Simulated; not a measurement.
# The pair N₂···H₄Si: a pair, distance and slip, part 2 of 2

Aim: map the energy of the pair N₂···H₄Si over two coordinates, and find its wells, ridges and stiffness.

RKS PBE0-D4/def2-TZVPD.

## Step 7: The run at (3.286 Å, −0.3 Å)

Input file input.yaml:

```yaml
crystal:
  periodic: [false, false, false]
  atoms:
    - { symbol: "N", position_ang: [0.336256, -0.377319, -3.164678] }
    - { symbol: "N", position_ang: [0.277129, -0.346017, -2.077426] }
    - { symbol: Si, position_ang: [-0.074417, 0.043673, 1.180235] }
    - { symbol: H, position_ang: [0.757086, -1.122222, 0.789179] }
    - { symbol: H, position_ang: [0.55184, 1.292665, 0.678775] }
    - { symbol: H, position_ang: [-0.173045, 0.103071, 2.661277] }
    - { symbol: H, position_ang: [-1.434385, -0.098282, 0.602322] }
basis:
  gaussian: { orbitals: def2-TZVPD }
hamiltonian:
  xc: pbe0
  dispersion: d4
output:
  forces: true
```

The run is started by

```console
$ dft run input.yaml --threads 1 --pin off --max-ram 2560MiB --backend cpu --events-out ev --progress --plain --runs-dir out
```

The program printed, shortened:

```text
Warning: RAYON_NUM_THREADS=1 ignored (pool sized by the plan → 1); use --threads N
[...]
Functional definition: PBE0
[...]
858 factors; their error is unknown
[...]
mean field -10917.28341642 eV, -401.2027655529 hartree, gradient 4.7e-5 eV, S^2 0.000000; 0 other end points of the search recorded, 0 dependent functions left out
[...]
reference -10917.28344692 eV, -401.2027666737 hartree; 16, 16 occupied and 137, 137 virtual orbitals, 858 factors
Total energy: -10917.34698582 eV, -401.2051016854 hartree
Atom 0 at     0.336256    -0.377319    -3.164678 Å, force     0.003702    -0.006431    -0.001577 eV/Å
Atom 1 at     0.277129    -0.346017    -2.077426 Å, force    -0.006477     0.016319    -0.073811 eV/Å
Atom 2 at    -0.074417     0.043673     1.180235 Å, force     0.016801    -0.031405     0.026621 eV/Å
Atom 3 at     0.757086    -1.122222     0.789179 Å, force    -0.007089     0.008733     0.038346 eV/Å
Atom 4 at     0.551840     1.292665     0.678775 Å, force     0.000046     0.001650     0.000435 eV/Å
Atom 5 at    -0.173045     0.103071     2.661277 Å, force    -0.005932     0.010178     0.006032 eV/Å
Atom 6 at    -1.434385    -0.098282     0.602322 Å, force    -0.001049     0.000957     0.003955 eV/Å
Dipole moment:     0.004672    -0.005475    -0.038094 e Å
```

It took 3.5 s on 1 thread of Arm Neoverse V2, shared host; peak memory 0.24 GiB.

That is −1.47 kJ/mol from the zero.

## Step 8: Grid point (4.051 Å, −1.5 Å)

input.yaml: that of step 7 with these lines changed.

```diff
@@ -3,4 +3,4 @@
   atoms:
-    - { symbol: "N", position_ang: [0.336256, -0.377319, -3.164678] }
-    - { symbol: "N", position_ang: [0.277129, -0.346017, -2.077426] }
+    - { symbol: "N", position_ang: [0.947609, -1.463865, -3.850893] }
+    - { symbol: "N", position_ang: [0.888482, -1.432562, -2.763641] }
     - { symbol: Si, position_ang: [-0.074417, 0.043673, 1.180235] }
```

The run is started by

```console
$ dft run input.yaml --threads 1 --pin off --max-ram 2560MiB --backend cpu --events-out ev --progress --plain --runs-dir out
```

The program printed, shortened:

```text
Warning: RAYON_NUM_THREADS=1 ignored (pool sized by the plan → 1); use --threads N
[...]
[... 1 set-up line as earlier in the session ...]
[...]
858 factors; their error is unknown
[...]
mean field -10917.29455820 eV, -401.2031750059 hartree, gradient 3.6e-5 eV, S^2 0.000000; 0 other end points of the search recorded, 0 dependent functions left out
[...]
reference -10917.29459061 eV, -401.2031761968 hartree; 16, 16 occupied and 137, 137 virtual orbitals, 858 factors
Total energy: -10917.34276922 eV, -401.2049467280 hartree
Atom 0 at     0.947609    -1.463865    -3.850893 Å, force     0.001843    -0.002465    -0.012306 eV/Å
Atom 1 at     0.888482    -1.432562    -2.763641 Å, force    -0.006158     0.009182     0.022573 eV/Å
Atom 2 at    -0.074417     0.043673     1.180235 Å, force     0.012642    -0.022630     0.022732 eV/Å
Atom 3 at     0.757086    -1.122222     0.789179 Å, force    -0.002669     0.004636    -0.005039 eV/Å
Atom 4 at     0.551840     1.292665     0.678775 Å, force     0.000618     0.004525    -0.010474 eV/Å
Atom 5 at    -0.173045     0.103071     2.661277 Å, force    -0.002916     0.005290    -0.006988 eV/Å
Atom 6 at    -1.434385    -0.098282     0.602322 Å, force    -0.003359     0.001462    -0.010497 eV/Å
Dipole moment:     0.003736    -0.005929    -0.009867 e Å
```

Run time: 3.3 s. Hardware: 1 thread of Arm Neoverse V2, shared host; peak memory 0.23 GiB.

Energy on the map's scale: −1.06 kJ/mol.

## Step 9: All points together

121 points were computed. Energies in kJ/mol, from the two partners far apart, frozen as in the relaxed pair, each in its own basis (no counterpoise correction):

| sideways slip of N1, N2 (Å) ↓, separation of Si3 and N2 along their line in the relaxed pair (Å) → | 3.026 | 3.082 | 3.173 | 3.286 | 3.414 | 3.557 | 3.711 | 3.876 | 4.051 | 4.234 | 4.426 |
| --- | --- | --- | --- | --- | --- | --- | --- | --- | --- | --- | --- |
| 1.5 | 1.26 | 0.59 | −0.24 | −0.91 | −1.32 | −1.51 | −1.49 | −1.35 | −1.12 | −0.87 | −0.63 |
| 1.2 | 2.24 | 1.31 | 0.16 | −0.78 | −1.38 | −1.68 | −1.71 | −1.57 | −1.34 | −1.05 | −0.78 |
| 0.9 | 2.74 | 1.63 | 0.26 | −0.85 | −1.55 | −1.90 | −1.95 | −1.80 | −1.54 | −1.22 | −0.92 |
| 0.6 | 2.57 | 1.42 | 0.01 | −1.13 | −1.84 | −2.17 | −2.20 | −2.01 | −1.72 | −1.37 | −1.03 |
| 0.3 | 2.00 | 0.90 | −0.44 | −1.50 | −2.14 | −2.42 | −2.40 | −2.17 | −1.85 | −1.47 | −1.11 |
| 0.0 | 1.65 | 0.60 | −0.67 | −1.68 | −2.28 | −2.52 | −2.48 | −2.23 | −1.89 | −1.51 | −1.14 |
| −0.3 | 2.08 | 0.97 | −0.39 | −1.47 | −2.13 | −2.41 | −2.39 | −2.17 | −1.84 | −1.47 | −1.11 |
| −0.6 | 3.27 | 1.98 | 0.41 | −0.87 | −1.68 | −2.08 | −2.15 | −1.98 | −1.71 | −1.36 | −1.03 |
| −0.9 | 4.60 | 3.14 | 1.34 | −0.14 | −1.12 | −1.65 | −1.81 | −1.73 | −1.51 | −1.21 | −0.91 |
| −1.2 | 5.29 | 3.79 | 1.93 | 0.39 | −0.66 | −1.25 | −1.48 | −1.45 | −1.28 | −1.03 | −0.77 |
| −1.5 | 4.94 | 3.60 | 1.93 | 0.53 | −0.43 | −0.98 | −1.21 | −1.20 | −1.06 | −0.85 | −0.62 |

On the same grid, largest force on an atom (eV/Å):

```tsv
sideways slip of N1, N2 (Å) ↓, separation of Si3 and N2 along their line in the relaxed pair (Å) →	3.026	3.082	3.173	3.286	3.414	3.557	3.711	3.876	4.051	4.234	4.426
1.5	0.11	0.09	0.07	0.06	0.05	0.04	0.04	0.03	0.03	0.03	0.03
1.2	0.16	0.13	0.09	0.07	0.05	0.04	0.03	0.03	0.03	0.03	0.03
0.9	0.20	0.16	0.11	0.07	0.05	0.04	0.03	0.03	0.03	0.03	0.03
0.6	0.22	0.18	0.12	0.08	0.04	0.03	0.03	0.02	0.03	0.03	0.03
0.3	0.22	0.18	0.12	0.07	0.04	0.02	0.01	0.02	0.03	0.03	0.03
0.0	0.21	0.17	0.12	0.07	0.03	0.01	0.01	0.02	0.03	0.03	0.03
−0.3	0.22	0.18	0.13	0.08	0.04	0.02	0.02	0.02	0.03	0.03	0.03
−0.6	0.25	0.21	0.14	0.09	0.06	0.04	0.03	0.02	0.03	0.03	0.03
−0.9	0.27	0.22	0.15	0.10	0.08	0.06	0.04	0.03	0.03	0.03	0.03
−1.2	0.26	0.21	0.15	0.11	0.08	0.06	0.05	0.04	0.03	0.03	0.03
−1.5	0.23	0.18	0.13	0.11	0.08	0.07	0.05	0.04	0.03	0.03	0.03
```

## Step 10: Summary of results

The summary covers parts 1 to 2.

| quantity | value |
| --- | --- |
| lowest point | (3.557 Å, 0.0 Å), −2.52 kJ/mol |
| highest computed point | (3.026 Å, −1.2 Å), 7.82 kJ/mol above the lowest |
| largest force on an atom (eV/Å) | 0.01 at (3.557 Å, 0.0 Å) to 0.27 at (3.026 Å, −0.9 Å); 0.01 at the lowest point |
| time for the whole task | 9.8 min on 1 thread, shared host |

What this shows: The lowest computed point is at (3.557 Å, 0.0 Å), −2.52 kJ/mol from the two partners far apart, frozen as in the relaxed pair, each in its own basis (no counterpoise correction). The grid shows no other well, apart from its symmetry copies. The highest computed point, (3.026 Å, −1.2 Å), lies 7.82 kJ/mol above the lowest. Round the minimum the two coordinates are nearly uncoupled. No counterpoise correction was made, so wells between separate parts tend to come out somewhat too deep.
